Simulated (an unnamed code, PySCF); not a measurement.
Species: methylenecyclopropane, C₄H₆, charge 0, multiplicity 1. SMILES: C=C1CC1
Geometry: optimised at B3LYP-D3(BJ)/def2-TZVP (unnamed code).


Wanted: enthalpy of formation at 298 K (from the atomisation energy, B3LYP-D3(BJ)/def2-TZVP harmonic zero-point and thermal terms from PySCF, and the atoms' enthalpies of formation in the G2/97 table; no spin-orbit terms, and no core term in the frozen-core levels), in eV. Cores are frozen in the correlated levels unless marked. UHF or UKS for open shells. Spin-orbit coupling is left out. Non-relativistic unless marked X2C. The coupled-cluster limit lacks core correlation, which all-electron functionals hold. CBS marks a two-point X^-3 extrapolation of the correlation energy; Hartree-Fock from the larger set. The bracket is a focal-point correction in the basis named.

| level | program | enthalpy of formation at 298 K (eV) |
|---|---|---|
| HF/STO-3G | unnamed code | 6.50 |
| HF/cc-pVDZ | unnamed code | 13.56 |
| HF-D3(BJ)/def2-TZVPD | PySCF + dftd3 | 11.63 |
| PBE-D4/def2-TZVPD | unnamed code + dftd4 | 0.77 |
| BLYP-D4/def2-TZVPD | unnamed code + dftd4 | 2.07 |
| BLYP/def2-TZVPD | unnamed code | 2.42 |
| revPBE-D4/def2-TZVPD | unnamed code + dftd4 | 1.81 |
| revPBE/def2-TZVPD | unnamed code | 2.36 |
| PBE0-D3(BJ)/def2-TZVP | unnamed code + dftd3 | 1.46 |
| PBE0-D3(BJ)/def2-TZVPD | unnamed code + dftd3 | 1.46 |
| r2SCAN0-D4/def2-TZVPD | unnamed code + dftd4 | 2.34 |
| M06-2X/def2-TZVPD | PySCF | 1.93 |
| CAM-B3LYP-D4/def2-TZVPD | unnamed code + dftd4 | 1.84 |
| CAM-B3LYP/def2-TZVPD | unnamed code | 1.97 |
| B2GP-PLYP-D3(BJ)/def2-TZVPD | unnamed code + dftd3 | 2.49 |
| B2PLYP-D3(BJ)/def2-TZVPD | unnamed code + dftd3 | 2.36 |
| B2PLYP-D4/def2-TZVPD | unnamed code + dftd4 | 2.38 |
| RI-MP2/aug-cc-pVQZ | unnamed code | 1.76 |
| CCSD/STO-3G | unnamed code | 0.97 |
| X2C-CCSD(T)/cc-pVTZ-DK | unnamed code | 3.13 |
| RI-MP2/CBS(cc-pVTZ,cc-pVQZ)+[CCSD(T)-MP2]/cc-pVTZ | unnamed code | 2.11 |
